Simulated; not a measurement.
# fcc Pb: surface energy of the (110) face by level of theory

No measured value is used here.

Task: Put these levels in order of the surface energy of the (110) face that they give for fcc Pb, smallest first: LDA, PBE, PBEsol.

Result: PBE (0.33 J/m²), PBEsol (0.44 J/m²), LDA (0.50 J/m²)

Density-functional levels without +SOC have no spin–orbit coupling. Computed faces are unreconstructed. Each level is taken at its own relaxed cell. The program's density-functional and Hartree–Fock values are scalar-relativistic unless marked +SOC, with PAW data made under PBE.
